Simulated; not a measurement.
The input, for the program:

```yaml
crystal:
  periodic: [false, false, false]
  atoms:
    - {symbol: O, position_ang: [0.000000, 0.000000, 0.000000]}
    - {symbol: H, position_ang: [0.000000, 0.000000, 1.817000]}
basis:
  gaussian: {orbitals: def2-mTZVP}
magnetization: {spin_polarized: false, initial_magnetization: 1}
correlation: {active_space: {window: {electrons: 1, orbitals: 2}, fixed_orbitals: true, states: [{multiplicity: 2, weights: [1, 1, 0.5]}]}}
accuracy: high
output: {forces: true}
```

```sh
$ dft run in.yaml --threads 1 --pin off --events-out ev --progress --plain --max-ram 2393MiB
```

The program prints:

```
424 factors; integrals over basis functions are off by at most 3.8e-9 eV
mean field evaluation 1: about -2045.3677 eV, gradient 1.9e1 eV
mean field evaluation 2: about -2045.3677 eV, gradient 1.9e1 eV
mean field evaluation 4: about -2047.0022 eV, gradient 3.0e0 eV
mean field evaluation 8: about -2047.0745 eV, gradient 4.0e-4 eV
mean field evaluation 16: about -2041.5093 eV, gradient 4.7e1 eV
mean field evaluation 32: about -2047.0745 eV, gradient 3.4e-8 eV
mean field evaluation 64: about -2046.0944 eV, gradient 7.8e-5 eV
mean field -2047.07448784 eV, -75.2285998711 hartree, gradient 9.6e-8 eV, S^2 0.750000; 5 other end points of the search recorded, 0 dependent functions left out
reference -2047.07448784 eV, -75.2285998711 hartree; 5, 4 occupied and 22, 23 virtual orbitals, 424 factors
Error: 3 states are sought, and the space of determinants holds 2 states of this symmetry and spin
```

The run gave no result to rely on (stopped by an error).

Ran on 1 thread of Arm Neoverse V1, shared host: 0.27 s wall, 0.16 GiB peak host memory.
